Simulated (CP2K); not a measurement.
**NO2F (nitryl fluoride), step by step**

Aim: energy and gradient (singlet NO2F, revPBE/def2-TZVP), then energy and gradient (doublet NO2F+, U-revPBE/def2-TZVP), then energy and gradient (singlet NO2F, revPBE/def2-TZVP), then energy and forces (doublet NO2F+, U-revPBE/def2-TZVP), then energy and forces (singlet NO2F, revPBE/def2-TZVP), then energy and gradient (doublet NO2F+, U-revPBE/def2-TZVP) of FNO2. The setting varied is the SCF convergence threshold. 

Program for the calculation: CP2K 2026.2.

6 further runs of the same task are left out: 2 that didn't finish, 4 set aside as unsound or not needed.

**1. Starting point**

NO2F has 4 atoms, charge 0, and is taken as a singlet. As SMILES, `O=[N+]([O-])F`. The shape is that of a GFN2-xTB optimisation.

Bond lengths: O1–N2 1.145 Å, N2–O3 1.145 Å. Angles: O1–N2–O3 140.2°. A long bond or contact: N2–F4 1.545 Å.

**2. Energy and forces at revPBE/def2-TZVP (run 1)**

The input, molecule.xyz:

```xyz
4

O      0.188740     0.465950     1.115660
N      0.109710    -0.098240     0.122020
O      0.475520    -1.064170    -0.373030
F     -0.773970     0.696460    -0.864650
```

The input, job.inp:

```
&GLOBAL
   PROJECT_NAME job
   RUN_TYPE ENERGY_FORCE
   PRINT_LEVEL MEDIUM
&END GLOBAL

&FORCE_EVAL
   METHOD Quickstep
   &DFT
      BASIS_SET_FILE_NAME ./def2_tzvp.basis
      POTENTIAL_FILE_NAME POTENTIAL
      CHARGE 0
      MULTIPLICITY 1
      ! Quickstep
      &QS
         METHOD GAPW
         EPS_DEFAULT 1.0E-10
      &END QS
      &MGRID
         CUTOFF 280
         REL_CUTOFF 50
         NGRIDS 4
      &END MGRID
      &POISSON
         PERIODIC NONE
         POISSON_SOLVER MULTIPOLE
      &END POISSON
      &SCF
         SCF_GUESS ATOMIC
         EPS_SCF 1.0E-05
         MAX_SCF 30
         &OT ON
            MINIMIZER DIIS
            PRECONDITIONER FULL_SINGLE_INVERSE
         &END OT
         &OUTER_SCF
            EPS_SCF 1.0E-05
            MAX_SCF 5
         &END OUTER_SCF
      &END SCF
      &XC
         &XC_FUNCTIONAL
            &PBE
               PARAMETRIZATION REVPBE
            &END PBE
         &END XC_FUNCTIONAL
      &END XC
      &PRINT
         &MOMENTS
            PERIODIC F
            REFERENCE COM
            MAX_MOMENT 1
         &END MOMENTS
         &MO_CUBES
            NLUMO 5
            NHOMO -1
            WRITE_CUBE F
         &END MO_CUBES
         &HIRSHFELD OFF
         &END HIRSHFELD
      &END PRINT
   &END DFT
   ! atoms, cell and kinds
   &SUBSYS
      ! box in angstrom
      &CELL
         ABC [angstrom] 8.2 8.8 9
         PERIODIC NONE
      &END CELL
      &TOPOLOGY
         COORD_FILE_NAME molecule.xyz
         COORD_FILE_FORMAT XYZ
         &CENTER_COORDINATES
         &END CENTER_COORDINATES
      &END TOPOLOGY
      &KIND O
         BASIS_SET def2-TZVP
         POTENTIAL ALL
      &END KIND
      &KIND N
         BASIS_SET def2-TZVP
         POTENTIAL ALL
      &END KIND
      &KIND F
         BASIS_SET def2-TZVP
         POTENTIAL ALL
      &END KIND
   &END SUBSYS
   &PRINT
      &FORCES ON
      &END FORCES
   &END PRINT
&END FORCE_EVAL
```

Command:

```console
$ OMP_NUM_THREADS=2 cp2k.psmp job.inp > job.out
```

The log of the run:

```text
CP2K| version string:                                       CP2K version 2026.2
 CP2K| Input file name                                                   job.inp

 GLOBAL| Basis set file name                                   ./def2_tzvp.basis
 GLOBAL| Potential file name                                           POTENTIAL
 GLOBAL| Coordinate file name                                       molecule.xyz
 GLOBAL| Method name                                                        CP2K
 GLOBAL| Project name                                                        job
 GLOBAL| Run type                                                   ENERGY_FORCE
 GLOBAL| FFT library                                                       FFTW3
 GLOBAL| Diagonalization library                                       ScaLAPACK
 GLOBAL| Global print level                                               MEDIUM
 GLOBAL| Total number of message passing processes                             1
 GLOBAL| Number of threads for this process                                    2
 GLOBAL| CPU model name                          AMD EPYC 9R45 96-Core Processor

 CELL| Volume [angstrom^3]:                                           649.440000
 CELL| Vector a [angstrom]:       8.200     0.000     0.000   |a| =     8.200000
 CELL| Vector b [angstrom]:       0.000     8.800     0.000   |b| =     8.800000
 CELL| Vector c [angstrom]:       0.000     0.000     9.000   |c| =     9.000000
 CELL| Angle (b,c), alpha [degree]:                                    90.000000
 CELL| Angle (a,c), beta  [degree]:                                    90.000000
 CELL| Angle (a,b), gamma [degree]:                                    90.000000
 CELL| Numerically orthorhombic:                                             YES
 CELL| Periodicity                                                          NONE

 GENERATE|  Preliminary Number of Bonds generated:                             0
 GENERATE|  Achieved consistency in connectivity generation.

 PW_GRID| Information for grid number                                          1
 PW_GRID| Cutoff [a.u.]                                                     39.3
 PW_GRID| spherical cutoff:                                                   NO
 PW_GRID|   Bounds   1              0      49                Points:          50
 PW_GRID|   Bounds   2              0      49                Points:          50
 PW_GRID|   Bounds   3              0      49                Points:          50
 PW_GRID| Volume element (a.u.^3)  0.3506E-01     Volume (a.u.^3)      4382.6384
 PW_GRID| Grid span                                                    HALFSPACE

 DFT| Spin restricted Kohn-Sham (RKS) calculation                            RKS
 DFT| Multiplicity                                                             1
 DFT| Number of spin states                                                    1
 DFT| Charge                                                                   0
 DFT| Self-interaction correction (SIC)                                       NO
 DFT| Cutoffs: density                                              1.000000E-10
 DFT|          gradient                                             1.000000E-10
 DFT|          tau                                                  1.000000E-10
 DFT|          cutoff_smoothing_range                               0.000000E+00
 DFT| XC density smoothing                                                  NONE
 DFT| XC derivatives                                                          PW

 FUNCTIONAL| PBE:

 QS| Method:                                                                GAPW
 QS| Density plane wave grid type                        NON-SPHERICAL FULLSPACE
 QS| Number of grid levels:                                                    4
 QS| Density cutoff [a.u.]:                                                140.0
 QS| Multi grid cutoff [a.u.]: 1) grid level                               140.0
 QS|                           2) grid level                                46.7
 QS|                           3) grid level                                15.6
 QS|                           4) grid level                                 5.2
 QS| Grid level progression factor:                                          3.0
 QS| Relative density cutoff [a.u.]:                                        25.0
 QS| Interaction thresholds: eps_pgf_orb:                                1.0E-05
 QS|                         eps_filter_matrix:                          0.0E+00
 QS|                         eps_core_charge:                            1.0E-12
 QS|                         eps_rho_gspace:                             1.0E-10
 QS|                         eps_rho_rspace:                             1.0E-10
 QS|                         eps_gvg_rspace:                             1.0E-05
 QS|                         eps_ppl:                                    1.0E-02
 QS|                         eps_ppnl:                                   1.0E-07
 QS| GAPW|      One center basis from orbital basis primitives
 QS| GAPW|                   eps_fit:                                    1.0E-04
 QS| GAPW|                   eps_iso:                                    1.0E-12
 QS| GAPW|                   eps_svd:                                    1.0E-08
 QS| GAPW|                   eps_cpc:                                    1.0E-10
 QS| GAPW|   atom-r-grid: quadrature:                                     GC_LOG
 QS| GAPW|      atom-s-grid:  max l :                                          6
 QS| GAPW|      max_l_rho0 :                                                   2

 ATOMIC KIND INFORMATION

[... 212 lines left out ...]
                                     Kinetic Energy ::           74.110924532828
[... 26 lines left out ...]
                  Iteration          Convergence                     Energy [au]
[... 13 lines left out ...]
                                        Core Energy ::          -73.699523175202
[... 32 lines left out ...]
                                        Band Energy ::          -52.587484361159
[... 5 lines left out ...]
                                     Coulomb Energy ::           49.570857759837
[... 42 lines left out ...]
  Decoupling Energy:                                               0.0024274934
[... 9 lines left out ...]
  Decoupling Energy:                                               0.0011200660
[... 9 lines left out ...]
  Decoupling Energy:                                               0.0006746147
[... 9 lines left out ...]
  Decoupling Energy:                                               0.0005360587
[... 9 lines left out ...]
  Decoupling Energy:                                               0.0004050968
[... 9 lines left out ...]
  Decoupling Energy:                                               0.0004403562
[... 22 lines left out ...]
  Total energy:                                              -304.31660245043633
[... 21 lines left out ...]
  Decoupling Energy:                                               0.0000846711
[... 9 lines left out ...]
  Decoupling Energy:                                               0.0003596131
[... 9 lines left out ...]
  Decoupling Energy:                                               0.0000461622
[... 9 lines left out ...]
  Decoupling Energy:                                               0.0001033011
[... 9 lines left out ...]
  Decoupling Energy:                                               0.0002650343
[... 9 lines left out ...]
  Decoupling Energy:                                               0.0015824682
[... 19 lines left out ...]
  Exchange-correlation energy:                                -12.63936836505417
[... 24 lines left out ...]
  Decoupling Energy:                                               0.0093346301
[... 9 lines left out ...]
  Decoupling Energy:                                               0.0008630077
[... 9 lines left out ...]
  Decoupling Energy:                                               0.0002926488
[... 9 lines left out ...]
  Decoupling Energy:                                               0.0001621035
[... 9 lines left out ...]
  Decoupling Energy:                                               0.0005944439
[... 9 lines left out ...]
  Decoupling Energy:                                               0.0004935042
[... 20 lines left out ...]
  Hartree energy:                                              46.59294750482813
[... 23 lines left out ...]
  Decoupling Energy:                                               0.0003866657
[... 9 lines left out ...]
  Decoupling Energy:                                               0.0001844357
[... 9 lines left out ...]
  Decoupling Energy:                                               0.0000617447
[... 9 lines left out ...]
  Decoupling Energy:                                               0.0000277735
[... 9 lines left out ...]
  Decoupling Energy:                                               0.0003383706
[... 9 lines left out ...]
  Decoupling Energy:                                               0.0054961014
[... 21 lines left out ...]
  Core Hamiltonian energy:                                      8.75403401295214
[... 22 lines left out ...]
  Step     Update method      Time    Convergence         Total energy    Change
[... 9 lines left out ...]
  Decoupling Energy:                                               0.0040337716
[... 9 lines left out ...]
  Decoupling Energy:                                               0.0016763960
[... 9 lines left out ...]
  Decoupling Energy:                                               0.0022358122
[... 9 lines left out ...]
  Decoupling Energy:                                               0.0022876158
[... 9 lines left out ...]
  Decoupling Energy:                                               0.0016528340
[... 9 lines left out ...]
  Decoupling Energy:                                               0.0013742097
[... 22 lines left out ...]
  outer SCF iter =    5 RMS gradient =   0.86E-01 energy =       -303.3320402489
[... 13 lines left out ...]
  Step     Update method      Time    Convergence         Total energy    Change
  ------------------------------------------------------------------------------
  Decoupling Energy:                                               0.0011493217
     1 OT DIIS     0.80E-01    0.7     0.16281984      -303.4180311354 -8.60E-02
  Decoupling Energy:                                               0.0014417360
     2 OT DIIS     0.80E-01    0.3     3.12814075      -269.5196598551  3.39E+01
  Decoupling Energy:                                               0.0010850292
     3 OT DIIS     0.80E-01    0.3     1.53944861      -298.4438546277 -2.89E+01
  Decoupling Energy:                                               0.0008657345
     4 OT DIIS     0.80E-01    0.3     0.82268499      -303.1437821972 -4.70E+00
  Decoupling Energy:                                               0.0006922864
     5 OT DIIS     0.80E-01    0.3     1.13438931      -302.3347907795  8.09E-01
  Decoupling Energy:                                               0.0004212587
     6 OT DIIS     0.80E-01    0.3     0.86222036      -302.8117347688 -4.77E-01
  Decoupling Energy:                                               0.0001866913
     7 OT DIIS     0.80E-01    0.3     0.76838896      -302.9941392824 -1.82E-01
  Decoupling Energy:                                               0.0000718792
     8 OT DIIS     0.80E-01    0.3     0.48684292      -304.0209746297 -1.03E+00
  Decoupling Energy:                                               0.0000882597
     9 OT DIIS     0.80E-01    0.3     0.29869058      -304.4855504397 -4.65E-01
  Decoupling Energy:                                               0.0003040811
    10 OT DIIS     0.80E-01    0.3     1.27636758      -298.7625982536  5.72E+00
  Decoupling Energy:                                               0.0003118089
    11 OT DIIS     0.80E-01    0.3     0.66739075      -303.3200332336 -4.56E+00
  Decoupling Energy:                                               0.0001820757
    12 OT DIIS     0.80E-01    0.3     1.42034729      -299.4631727361  3.86E+00
  Decoupling Energy:                                               0.0005775862
    13 OT DIIS     0.80E-01    0.3     0.98277092      -302.1905265980 -2.73E+00
  Decoupling Energy:                                               0.0008665567
    14 OT DIIS     0.80E-01    0.3     1.31320483      -298.5433562164  3.65E+00
  Decoupling Energy:                                               0.0010794072
    15 OT DIIS     0.80E-01    0.3     1.14506876      -299.7443232158 -1.20E+00
  Decoupling Energy:                                               0.0018924571
    16 OT DIIS     0.80E-01    0.4     1.70034573      -287.7880093214  1.20E+01
  Decoupling Energy:                                               0.0036752797
    17 OT DIIS     0.80E-01    0.3     1.93508203      -271.8127525622  1.60E+01
  Decoupling Energy:                                               0.0055763133
    18 OT DIIS     0.80E-01    0.3     1.26667195      -289.3619705979 -1.75E+01
  Decoupling Energy:                                               0.0040274310
    19 OT DIIS     0.80E-01    0.3     2.45664853      -259.1327663364  3.02E+01
  Decoupling Energy:                                               0.0038626983
    20 OT DIIS     0.80E-01    0.3     1.32271331      -290.8192628726 -3.17E+01
  Decoupling Energy:                                               0.0001523228
    21 OT DIIS     0.80E-01    0.3     1.23429380      -292.3186474002 -1.50E+00
  Decoupling Energy:                                               0.0007137647
    22 OT DIIS     0.80E-01    0.3     1.02719508      -296.9545542143 -4.64E+00
  Decoupling Energy:                                               0.0022963491
    23 OT DIIS     0.80E-01    0.3     1.12879608      -290.3406873488  6.61E+00
  Decoupling Energy:                                               0.0031087840
    24 OT DIIS     0.80E-01    0.3     0.44234927      -300.6945105029 -1.04E+01
  Decoupling Energy:                                               0.0020561015
    25 OT DIIS     0.80E-01    0.3     0.53479305      -300.3628004787  3.32E-01
  Decoupling Energy:                                               0.0013982728
    26 OT DIIS     0.80E-01    0.3     0.53581570      -300.6096377692 -2.47E-01
  Decoupling Energy:                                               0.0011298155
    27 OT DIIS     0.80E-01    0.3     0.26759806      -302.3155213638 -1.71E+00
  Decoupling Energy:                                               0.0024587256
    28 OT DIIS     0.80E-01    0.3     0.35548480      -301.8757381254  4.40E-01
  Decoupling Energy:                                               0.0013712237
    29 OT DIIS     0.80E-01    0.3     0.16858246      -302.7199135945 -8.44E-01
  Decoupling Energy:                                               0.0011009601
    30 OT DIIS     0.80E-01    0.3     0.24506656      -302.5951619003  1.25E-01

  Leaving inner SCF loop after reaching    30 steps.

  Electronic density on regular grids:        -22.3498533965        9.6501466035
  Core density on regular grids:               32.0000000000        0.0000000000
  Hard and soft densities (Lebedev):          -45.9342071973      -36.2840641223
  Total Rho_soft + Rho1_hard - Rho1_soft      -31.9999964715
  Total charge density (r-space):               0.0000035285
  Total Rho_soft + Rho0_soft (g-space):         0.0000032315

  Overlap energy of the core charge distribution:               0.00000067571969
  Self energy of the core charge distribution:               -298.18320688371989
  Core Hamiltonian energy:                                    -22.28526059077366
  Hartree energy:                                              46.50337726305261
  Exchange-correlation energy:                                -12.31607742176046

  GAPW| Exc from hard and soft atomic rho1:                   -21.92769613884040
  GAPW| local Eh = 1 center integrals:                          5.61370119604214

  Total energy:                                              -302.59516190027989

  outer SCF iter =    6 RMS gradient =   0.25E+00 energy =       -302.5951619003
  outer SCF loop FAILED to converge after    6 iterations or  180 steps

 *******************************************************************************
 *   ___                                                                       *
 *  /   \                                                                      *
 * [ABORT]                                                                     *
 *  \___/     SCF run NOT converged. To continue the calculation regardless,   *
 *    |             please set the keyword IGNORE_CONVERGENCE_FAILURE.         *
 *  O/|                                                                        *
 * /| |                                                                        *
 * / \                                                            qs_scf.F:702 *
 *******************************************************************************

 ===== Routine Calling Stack =====

            4 scf_env_do_scf
            3 qs_energies
            2 qs_forces
            1 CP2K
```

It took 57 s on 2 threads of AMD EPYC 9R45 (Zen 5), shared host; peak memory 0.51 GiB.

No converged result was reached.

(Continued in part 2 of 3.)
